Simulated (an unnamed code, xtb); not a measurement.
Breaking the Be1–H2 bond in BeH (multiplicity 2 held). Energies count from the point at 1.347 Å.


```json
[
 {"level": "GFN2-xTB", "energy at R = 5.390 Å (kcal/mol)": "80.68", "minus FCI/cc-pVTZ": "31.91", "cost": "-"},
 {"level": "U-HF/cc-pVTZ", "energy at R = 5.390 Å (kcal/mol)": "49.85", "minus FCI/cc-pVTZ": "1.09", "cost": "-"},
 {"level": "RO-PBE/cc-pVTZ", "energy at R = 5.390 Å (kcal/mol)": "55.13", "minus FCI/cc-pVTZ": "6.36", "cost": "-"},
 {"level": "U-PBE/cc-pVTZ", "energy at R = 5.390 Å (kcal/mol)": "55.23", "minus FCI/cc-pVTZ": "6.47", "cost": "×1"},
 {"level": "RO-r2SCAN/cc-pVTZ", "energy at R = 5.390 Å (kcal/mol)": "59.65", "minus FCI/cc-pVTZ": "10.89", "cost": "-"},
 {"level": "U-r2SCAN/cc-pVTZ", "energy at R = 5.390 Å (kcal/mol)": "59.91", "minus FCI/cc-pVTZ": "11.15", "cost": "×2"},
 {"level": "RO-B3LYP/cc-pVTZ", "energy at R = 5.390 Å (kcal/mol)": "57.48", "minus FCI/cc-pVTZ": "8.71", "cost": "-"},
 {"level": "U-B3LYP/cc-pVTZ", "energy at R = 5.390 Å (kcal/mol)": "57.63", "minus FCI/cc-pVTZ": "8.87", "cost": "×1"},
 {"level": "RO-wB97X-V/cc-pVTZ", "energy at R = 5.390 Å (kcal/mol)": "54.61", "minus FCI/cc-pVTZ": "5.84", "cost": "-"},
 {"level": "U-wB97X-V/cc-pVTZ", "energy at R = 5.390 Å (kcal/mol)": "54.74", "minus FCI/cc-pVTZ": "5.98", "cost": "×2"},
 {"level": "U-MP2/cc-pVTZ", "energy at R = 5.390 Å (kcal/mol)": "55.19", "minus FCI/cc-pVTZ": "6.42", "cost": "-"},
 {"level": "U-SCS-MP2/cc-pVTZ", "energy at R = 5.390 Å (kcal/mol)": "55.48", "minus FCI/cc-pVTZ": "6.71", "cost": "-"},
 {"level": "U-CCSD/cc-pVTZ", "energy at R = 5.390 Å (kcal/mol)": "48.31", "minus FCI/cc-pVTZ": "-0.45", "cost": "-"},
 {"level": "U-CCSD(T)/cc-pVTZ", "energy at R = 5.390 Å (kcal/mol)": "48.64", "minus FCI/cc-pVTZ": "-0.13", "cost": "×1"},
 {"level": "FCI/cc-pVTZ", "energy at R = 5.390 Å (kcal/mol)": "48.76", "minus FCI/cc-pVTZ": "0.00", "cost": "×2"}
]
```

 Full CI is exact for the correlated electrons in its own basis alone.

The rows run from 48.31 (U-CCSD/cc-pVTZ) to 80.68 kcal/mol (GFN2-xTB). In cc-pVTZ the value moves U-HF 49.85, U-MP2 55.19, U-CCSD 48.31, U-CCSD(T) 48.64, a shift of -1.21 from U-HF to U-CCSD(T). The 4 U-functionals in cc-pVTZ without D3 or D4 span 5.17, from U-wB97X-V to U-r2SCAN.

Restricted levels (R-, RO-) in cc, def2 and unpolarised 6-31G sets keep to the state of the molecule at rest. U- levels take the lowest unrestricted solution at each point, which mixes spins at long bonds. Full CI gives the lowest state of the spin. Curves can end on different states.

Correlated levels freeze the cores.

Doubts at one or more of the structures used: T1 above 0.05 (U-CCSD/cc-pVTZ, U-CCSD(T)/cc-pVTZ).

Programs: unnamed code (Gaussian orbitals); xtb for the GFN methods. Each number belongs to the level named beside it. The GFN methods have no spin term and hold the electronic entropy of 300 K.

Costs are rough ratios of core time to U-PBE/cc-pVTZ (about 0.7 s over the structures, on one shared machine); a dash marks a level with no comparable run of its own.

The unnamed code is a program for electronic structure.
